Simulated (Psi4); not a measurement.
Pair of molecules, SMILES N with SMILES N, pulled apart as rigid monomers along the line of their centres of mass from the B3LYP-D3(BJ)/def2-TZVP minimum (SMILES order as in the coordinates).
Starting geometry (charge 0, multiplicity 1):
```xyz
8

N     -0.2029    -0.0362     0.2507
H      0.0198     0.1317     1.2308
H      0.6132    -0.4550    -0.1813
H     -0.3397     0.8660    -0.1911
N     -0.0804     0.0749     3.4659
H     -0.9030    -0.5153     3.4090
H      0.6192    -0.4267     4.0009
H     -0.3335     0.9020     3.9942
```

Computed with SAPT0/jun-cc-pV(D+d)Z (Psi4).

| H2···N5 (Å) | electrostatics (kcal/mol) | exchange (kcal/mol) | induction (kcal/mol) | dispersion (kcal/mol) | total |
|---|---|---|---|---|---|
| 2.01 | -9.20 | 11.80 | -2.74 | -2.04 | -2.19 |
| 2.24 | -5.96 | 5.71 | -1.44 | -1.26 | -2.95 |
| 2.57 | -3.41 | 1.90 | [?] | -0.65 | -2.74 |
| 3.13 | -1.65 | [?] | -0.15 | -0.23 | -1.74 |
| 4.03 | -0.71 | 0.01 | -0.03 | -0.06 | -0.78 |

**Question.** Complete the blanks.

**Answer.** 
- 2.57, induction (kcal/mol): -0.58
- 3.13, exchange (kcal/mol): 0.30
